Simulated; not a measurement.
Geometry (Å), basis def2-TZVP:
```xyz
3

C      0.04972     0.58374    -0.00114
O      0.07409    -0.58783    -0.00095
H     -0.89106     1.20026     0.01446
```

Output of a run of the program:

```
Functional definition: wB97X-V
integrals: 0.01 GiB planned
375 factors; their error is unknown
integrals: 0.04 GiB planned
93 factors; integrals over basis functions are off by at most 8.7e-6 eV
mean field: 0.21 GiB planned
mean field evaluation 1: about -3096.4593 eV, gradient 2.3e1 eV
mean field evaluation 2: about -3094.9881 eV, gradient 3.2e1 eV
mean field evaluation 4: about -3098.2930 eV, gradient 6.7e-1 eV
mean field evaluation 8: about -3098.3012 eV, gradient 1.8e-1 eV
mean field evaluation 16: about -3098.3015 eV, gradient 9.0e-5 eV
mean field -3098.30148035 eV, -113.8604792987 hartree, gradient 9.0e-5 eV, S^2 0.753350; 0 other end points of the search recorded, 0 dependent functions left out
the calculation of the forces begins
reference -3098.30147993 eV, -113.8604792832 hartree; 8, 7 occupied and 60, 61 virtual orbitals, 375 factors
relax step   1: F+E_penalty+E_count = -3098.30148035 eV  Δ(F+E_penalty+E_count) = +0.000e0 eV  max|allowed force component| = 3.041e-2 eV/Å  Δτ_max = 0.0000 Å  (35 SCF iters, accepted)
these checks for a lower state are left out or cut short: starts, cluster_reference, orbital_swaps, neighbouring_geometries, increment
integrals: 0.01 GiB planned
375 factors; their error is unknown
integrals: 0.04 GiB planned
93 factors; integrals over basis functions are off by at most 8.7e-6 eV
mean field: 0.21 GiB planned
mean field -3098.30148667 eV, -113.8604795310 hartree, gradient 6.8e-5 eV, S^2 0.753351; 0 other end points of the search recorded, 0 dependent functions left out
the calculation of the forces begins
reference -3098.30148625 eV, -113.8604795155 hartree; 8, 7 occupied and 60, 61 virtual orbitals, 375 factors
relax step   2: F+E_penalty+E_count = -3098.30148667 eV  Δ(F+E_penalty+E_count) = -6.321e-6 eV  max|allowed force component| = 8.206e-3 eV/Å  Δτ_max = 0.0002 Å  (28 SCF iters, accepted)
these checks for a lower state are left out or cut short: starts, cluster_reference, orbital_swaps, neighbouring_geometries, increment
integrals: 0.01 GiB planned
375 factors; their error is unknown
integrals: 0.04 GiB planned
93 factors; integrals over basis functions are off by at most 8.7e-6 eV
mean field: 0.21 GiB planned
mean field -3098.30148833 eV, -113.8604795920 hartree, gradient 6.1e-5 eV, S^2 0.753352; 0 other end points of the search recorded, 0 dependent functions left out
the calculation of the forces begins
reference -3098.30148791 eV, -113.8604795765 hartree; 8, 7 occupied and 60, 61 virtual orbitals, 375 factors
relax step   3: F+E_penalty+E_count = -3098.30148833 eV  Δ(F+E_penalty+E_count) = -1.661e-6 eV  max|allowed force component| = 1.257e-3 eV/Å  Δτ_max = 0.0003 Å  (29 SCF iters, accepted)
integrals: 0.01 GiB planned
375 factors; their error is unknown
integrals: 0.04 GiB planned
93 factors; integrals over basis functions are off by at most 8.7e-6 eV
mean field: 0.21 GiB planned
mean field evaluation 32: about -3094.9859 eV, gradient 3.2e1 eV
mean field -3098.30148833 eV, -113.8604795920 hartree, gradient 6.1e-5 eV, S^2 0.753352; 1 other end points of the search recorded, 0 dependent functions left out
the calculation of the forces begins
reference -3098.30148791 eV, -113.8604795765 hartree; 8, 7 occupied and 60, 61 virtual orbitals, 375 factors
Total energy: -3098.30148791 eV, -113.8604795765 hartree
Atom 0 at     0.050011     0.584120    -0.001149 Å, force     0.001257    -0.000343    -0.000021 eV/Å
Atom 1 at     0.073727    -0.587718    -0.000943 Å, force    -0.000216    -0.000064     0.000004 eV/Å
Atom 2 at    -0.890983     1.199757     0.014460 Å, force    -0.001041     0.000408     0.000017 eV/Å
Dipole moment:    -0.215613     0.275893     0.003507 e Å
```

### Question
Write an input that produces this run.

### Answer
One answer among several that fit: 
Input:
```yaml
crystal:
  periodic: [false, false, false]
  atoms:
    - {symbol: C, position_ang: [0.04971801, 0.58373572, -0.00114401]}
    - {symbol: O, position_ang: [0.07409359, -0.58783396, -0.00094961]}
    - {symbol: H, position_ang: [-0.89105678, 1.20025732, 0.01446098]}
basis:
  gaussian:
    orbitals: def2-TZVP
hamiltonian:
  xc: {name: wB97X-V}
magnetization: {spin_polarized: true, initial_magnetization: 1}
relax: {f_tol: 0.003, max_steps: 100}
```
